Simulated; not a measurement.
**C4H10O (2-methoxypropane), step by step**

We compute a series of 8 runs (HF/STO-3G, UHF/STO-3G, HF/3-21G, HF/6-31G*) of C4H10O. 

Program for the calculation: unnamed code.

**1. The system as given**

C4H10O: 15 atoms, total charge 0, spin state singlet. SMILES: `COC(C)C`. Geometry: relaxed at PBE0-D4/def2-TZVP. This is one conformer, not always the lowest. The run starts from this shape.

Bond lengths: C1–O2 1.399 Å, O2–C3 1.415 Å, C3–C4 1.519 Å, C3–C5 1.512 Å, C1–H6 1.097 Å, C1–H7 1.100 Å, C1–H8 1.091 Å, C3–H9 1.103 Å, C4–H10 1.092 Å, C4–H11 1.093 Å, C4–H12 1.092 Å, C5–H13 1.092 Å, C5–H14 1.093 Å, C5–H15 1.091 Å. Some angles: C1–O2–C3 114.5°, O2–C3–C4 112.1°, O2–C3–C5 106.5°, C4–C3–C5 111.9°, O2–C1–H6 112.7°, O2–C1–H7 111.4°, O2–C1–H8 107.3°, O2–C3–H9 108.3°, C4–C3–H9 108.8°, C5–C3–H9 109.1°.

**2. A structure relaxation at HF/STO-3G (run 1)**

job.yaml reads:

```yaml
crystal:
  periodic: [false, false, false]
  atoms:
    - {symbol: C, position_ang: [-1.567030, -0.293790, 1.263640]}
    - {symbol: O, position_ang: [-1.091580, -0.307810, -0.052110]}
    - {symbol: C, position_ang: [0.156430, 0.335360, -0.230930]}
    - {symbol: C, position_ang: [1.302020, -0.463180, 0.367370]}
    - {symbol: C, position_ang: [0.327490, 0.536500, -1.719710]}
    - {symbol: H, position_ang: [-0.964640, -0.915190, 1.938460]}
    - {symbol: H, position_ang: [-1.596800, 0.727990, 1.669080]}
    - {symbol: H, position_ang: [-2.582140, -0.692130, 1.245550]}
    - {symbol: H, position_ang: [0.113150, 1.320360, 0.263530]}
    - {symbol: H, position_ang: [2.251820, 0.047030, 0.191350]}
    - {symbol: H, position_ang: [1.350530, -1.452500, -0.094880]}
    - {symbol: H, position_ang: [1.192430, -0.591290, 1.445880]}
    - {symbol: H, position_ang: [1.258140, 1.066130, -1.933440]}
    - {symbol: H, position_ang: [0.355330, -0.430460, -2.228070]}
    - {symbol: H, position_ang: [-0.505140, 1.112980, -2.125720]}
basis:
  gaussian:
    orbitals: STO-3G
hamiltonian:
  xc: hf
relax:
  f_tol: 0.002
output: {orbitals: {seedname: orbitals}}
```

The run is started by

```sh
$ dft run job.yaml --threads 1 --pin off --max-ram 3480MiB --events-out events.jsonl --progress --plain --runs-dir runs
```

Log:

```text
Warning: RAYON_NUM_THREADS=1 ignored (pool sized by the plan → 1); use --threads N
The last accepted step is kept in runs//last_step.txt (removed where the run ends without a failure and the disk answers)
[... 74 lines left out ...]
Total energy: -6239.53020969 eV, -229.2985059006 hartree
[... 15 lines left out ...]
Dipole moment:     0.150337     0.121463     0.178939 e Å
```

Run time: 9 s. Hardware: 1 thread of Arm Neoverse V2, shared host.

The path in brief:

| step | energy from the first frame kept (eV) | largest force (eV/Å) |
| --- | --- | --- |
| 1 | 0.0000 | 2.1666 |
| 2 | -0.1049 | 0.5414 |
| 3 | -0.1111 | 0.0881 |
| 4 | -0.1118 | 0.0368 |
| 5 | -0.1119 | 0.0492 |
| 6 | -0.1121 | 0.0104 |
| 7 | -0.1121 | 0.0057 |
| 8 | -0.1121 | 0.0028 |
| 9 | -0.1121 | 0.0027 |
| 10 | -0.1121 | 0.0002 |

After the run. Bond lengths: C1–O2 1.432 Å, O2–C3 1.441 Å, C3–C4 1.552 Å, C3–C5 1.547 Å, C1–H6 1.094 Å, C1–H7 1.095 Å, C1–H8 1.092 Å, C3–H9 1.098 Å, C4–H10 1.085 Å, C4–H11 1.085 Å, C4–H12 1.085 Å, C5–H13 1.086 Å, C5–H14 1.085 Å, C5–H15 1.086 Å. Some angles: C1–O2–C3 111.5°, O2–C3–C4 112.7°, O2–C3–C5 106.1°, C4–C3–C5 110.9°, O2–C1–H6 112.9°, O2–C1–H7 112.1°, O2–C1–H8 107.1°, O2–C3–H9 110.1°, C4–C3–H9 108.5°, C5–C3–H9 108.5°.

**3. The harmonic vibrations at HF/STO-3G (run 2)**

run.yaml reads:

```yaml
crystal:
  periodic: [false, false, false]
  atoms:
    - {symbol: C, position_ang: [-1.593493, -0.286074, 1.276738]}
    - {symbol: O, position_ang: [-1.119072, -0.349538, -0.073263]}
    - {symbol: C, position_ang: [0.146574, 0.324305, -0.219703]}
    - {symbol: C, position_ang: [1.329298, -0.489925, 0.368281]}
    - {symbol: C, position_ang: [0.337003, 0.555768, -1.737499]}
    - {symbol: H, position_ang: [-0.968459, -0.851653, 1.973737]}
    - {symbol: H, position_ang: [-1.664180, 0.743889, 1.640882]}
    - {symbol: H, position_ang: [-2.593444, -0.723867, 1.287083]}
    - {symbol: H, position_ang: [0.113712, 1.301238, 0.280650]}
    - {symbol: H, position_ang: [2.265844, 0.008506, 0.139567]}
    - {symbol: H, position_ang: [1.352176, -1.485288, -0.064094]}
    - {symbol: H, position_ang: [1.250085, -0.582413, 1.446094]}
    - {symbol: H, position_ang: [1.255538, 1.103418, -1.923803]}
    - {symbol: H, position_ang: [0.385093, -0.394597, -2.259792]}
    - {symbol: H, position_ang: [-0.496662, 1.126230, -2.134878]}
basis:
  gaussian:
    orbitals: STO-3G
hamiltonian:
  xc: hf
phonons:
  temperatures: {t_min: 298.15, t_max: 298.15, t_step: 1}
```

The run is started by

```sh
$ dft run run.yaml --threads 1 --pin off --max-ram 3480MiB --events-out events.jsonl --progress --plain --runs-dir runs
```

Log:

```text
Warning: RAYON_NUM_THREADS=1 ignored (pool sized by the plan → 1); use --threads N
[... 483 lines left out ...]
Total energy: -6239.53020798 eV, -229.2985058377 hartree
[... 15 lines left out ...]
Dipole moment:     0.150336     0.121463     0.178940 e Å
Vibrations: 78.91 193.69 215.05 251.58 332.82 393.82 492.84 568.76 954.30 1104.16 1106.72 1135.42 1300.69 1310.72 1326.22 1368.07 1427.85 1463.09 1629.21 1649.25 1728.33 1735.45 1764.51 1812.33 1820.74 1824.92 1828.63 1833.72 1839.63 3519.53 3572.52 3573.92 3583.82 3685.60 3714.34 3756.55 3759.28 3759.68 3761.71 cm⁻¹, zero-point energy 4.412497 eV
```

Wall time 59 s (1 thread of Arm Neoverse V2, shared host).

Runs 3 to 4 aren't shown in full; the table further down has their settings and results.

**4. A geometry optimisation at HF/3-21G (run 5)**

input.yaml reads:

```yaml
crystal:
  periodic: [false, false, false]
  atoms:
    - {symbol: C, position_ang: [-1.567030, -0.293790, 1.263640]}
    - {symbol: O, position_ang: [-1.091580, -0.307810, -0.052110]}
    - {symbol: C, position_ang: [0.156430, 0.335360, -0.230930]}
    - {symbol: C, position_ang: [1.302020, -0.463180, 0.367370]}
    - {symbol: C, position_ang: [0.327490, 0.536500, -1.719710]}
    - {symbol: H, position_ang: [-0.964640, -0.915190, 1.938460]}
    - {symbol: H, position_ang: [-1.596800, 0.727990, 1.669080]}
    - {symbol: H, position_ang: [-2.582140, -0.692130, 1.245550]}
    - {symbol: H, position_ang: [0.113150, 1.320360, 0.263530]}
    - {symbol: H, position_ang: [2.251820, 0.047030, 0.191350]}
    - {symbol: H, position_ang: [1.350530, -1.452500, -0.094880]}
    - {symbol: H, position_ang: [1.192430, -0.591290, 1.445880]}
    - {symbol: H, position_ang: [1.258140, 1.066130, -1.933440]}
    - {symbol: H, position_ang: [0.355330, -0.430460, -2.228070]}
    - {symbol: H, position_ang: [-0.505140, 1.112980, -2.125720]}
basis:
  gaussian: {orbitals: 3-21G.json}
relax: {f_tol: 0.002}
output: {orbitals: {seedname: orbitals}}
hamiltonian: {xc: hf}
```

The basis set 3-21G is read from a file made from the Basis Set Exchange's data (not shown).

The run is started by

```sh
$ dft run input.yaml --threads 1 --pin off --max-ram 3480MiB --events-out events.jsonl --progress --plain --runs-dir runs
```

Log:

```text
Warning: RAYON_NUM_THREADS=1 ignored (pool sized by the plan → 1); use --threads N
[... 1 set-up line as earlier in the session ...]
[... 69 lines left out ...]
Total energy: -6282.04490751 eV, -230.8608922279 hartree
[... 15 lines left out ...]
Dipole moment:     0.148342     0.146711     0.267002 e Å
```

Wall time 8.1 s (1 thread of Arm Neoverse V2, shared host); peak memory 0.12 GiB.

Steps, from the record of the run:

| step | energy from the first frame kept (eV) | largest force (eV/Å) |
| --- | --- | --- |
| 1 | 0.0000 | 1.6631 |
| 2 | -0.0659 | 0.6645 |
| 3 | -0.0754 | 0.1416 |
| 4 | -0.0761 | 0.0421 |
| 5 | -0.0761 | 0.0509 |
| 6 | -0.0764 | 0.0085 |
| 7 | -0.0764 | 0.0062 |
| 8 | -0.0764 | 0.0043 |
| 9 | -0.0764 | 0.0026 |

After the run. Bond lengths: C1–O2 1.433 Å, O2–C3 1.443 Å, C3–C4 1.532 Å, C3–C5 1.527 Å, C1–H6 1.084 Å, C1–H7 1.086 Å, C1–H8 1.080 Å, C3–H9 1.087 Å, C4–H10 1.084 Å, C4–H11 1.083 Å, C4–H12 1.084 Å, C5–H13 1.084 Å, C5–H14 1.083 Å, C5–H15 1.082 Å. Some angles: C1–O2–C3 116.3°, O2–C3–C4 111.0°, O2–C3–C5 105.1°, C4–C3–C5 111.7°, O2–C1–H6 112.2°, O2–C1–H7 111.4°, O2–C1–H8 106.6°, O2–C3–H9 109.4°, C4–C3–H9 109.7°, C5–C3–H9 109.9°.

Runs 6 to 7 aren't shown in full; the table further down has their settings and results.

**5. The harmonic vibrations at HF/6-31G(d) (Cartesian functions) (run 8)**

molecule.yaml reads:

```yaml
crystal:
  periodic: [false, false, false]
  atoms:
    - {symbol: C, position_ang: [-1.596601, -0.273102, 1.260362]}
    - {symbol: O, position_ang: [-1.051387, -0.340440, -0.018959]}
    - {symbol: C, position_ang: [0.175180, 0.319513, -0.210804]}
    - {symbol: C, position_ang: [1.342164, -0.486526, 0.354149]}
    - {symbol: C, position_ang: [0.315789, 0.546088, -1.708022]}
    - {symbol: H, position_ang: [-0.995684, -0.800889, 1.996055]}
    - {symbol: H, position_ang: [-1.715487, 0.758344, 1.587728]}
    - {symbol: H, position_ang: [-2.572218, -0.738392, 1.218218]}
    - {symbol: H, position_ang: [0.137205, 1.287092, 0.290254]}
    - {symbol: H, position_ang: [2.282072, 0.024820, 0.170370]}
    - {symbol: H, position_ang: [1.383793, -1.462857, -0.117904]}
    - {symbol: H, position_ang: [1.252134, -0.632101, 1.425095]}
    - {symbol: H, position_ang: [1.233573, 1.079543, -1.934683]}
    - {symbol: H, position_ang: [0.331653, -0.404566, -2.230743]}
    - {symbol: H, position_ang: [-0.522176, 1.123473, -2.081117]}
basis:
  gaussian: {orbitals: "6-31G*"}
magnetization: {spin_polarized: false}
hamiltonian: {xc: hf}
phonons: {temperatures: {t_min: 298.15, t_max: 298.15, t_step: 1}}
```

The run is started by

```sh
$ dft run molecule.yaml --threads 1 --pin off --max-ram 3480MiB --events-out events.jsonl --progress --plain --runs-dir runs
```

Log:

```text
Warning: RAYON_NUM_THREADS=1 ignored (pool sized by the plan → 1); use --threads N
[... 480 lines left out ...]
Total energy: -6316.89484154 eV, -232.1416036814 hartree
[... 15 lines left out ...]
Dipole moment:     0.125393     0.136667     0.211564 e Å
Vibrations: 69.43 205.75 234.31 270.45 326.74 386.90 478.17 539.00 873.77 1008.16 1014.29 1027.11 1231.27 1248.36 1271.15 1295.99 1323.02 1372.28 1505.83 1526.61 1562.36 1572.50 1626.65 1631.55 1634.30 1639.15 1650.73 1659.25 1664.95 3160.51 3181.70 3205.46 3212.77 3232.40 3267.89 3275.53 3279.81 3286.63 3298.47 cm⁻¹, zero-point energy 3.983067 eV
```

Run time: 2.5 min. Hardware: 1 thread of Arm Neoverse V2, shared host; peak memory 0.18 GiB.

**6. The series**

| run | level | task | walk f tol | partner | energy (Eh) | dipole moment (D) | wall time |
| --- | --- | --- | --- | --- | --- | --- | --- |
| 1 | HF/STO-3G | optimise | 0.002 | base | -229.298506 | 1.27 | 9 s |
| 2 | HF/STO-3G | frequencies | – | base | -229.298506 | 1.27 | 59 s |
| 3 | UHF/STO-3G | energy | – | cation | -229.075758 | – | 0.34 s |
| 4 | UHF/STO-3G | optimise | – | cation | -229.093179 | – | 18 s |
| 5 | HF/3-21G | optimise | 0.002 | base | -230.860892 | 1.63 | 8.1 s |
| 6 | HF/3-21G | frequencies | – | base | -230.860891 | 1.63 | 57 s |
| 7 | HF/6-31G* (Cartesian functions) | optimise | 0.002 | base | -232.141604 | 1.35 | 22 s |
| 8 | HF/6-31G* (Cartesian functions) | frequencies | – | base | -232.141604 | 1.35 | 2.5 min |

**7. Summary of results**

| quantity | value |
| --- | --- |
| run 8, HF/6-31G*: total energy | -232.14160 Eh |
| run 8, HF/6-31G*: dipole moment | 1.35 D |
| run 8, HF/6-31G*: largest force on an atom | 0.002 eV/Å |
| run 8, HF/6-31G*: lowest harmonic wavenumber | 69 cm⁻¹ |
| run 8, HF/6-31G*: highest harmonic wavenumber | 3298 cm⁻¹ |
| run 8, HF/6-31G*: zero-point energy | 384.3 kJ/mol |
| vertical ionisation energy (to the doublet cation) | 6.061 eV |
| adiabatic ionisation energy (to the doublet cation, no zero-point term) | 5.587 eV |

Removing an electron at fixed nuclei costs 6.06 eV (585 kJ/mol). In a minimal basis such a difference can be off by several eV, whatever the method. The adiabatic ionisation energy (to the doublet cation, no zero-point term) is 5.59 eV (539 kJ/mol). In runs 1, 2, 3, 4 the basis is minimal, so the values are rough. All runs together took 5.4 min, the longest 2.5 min.
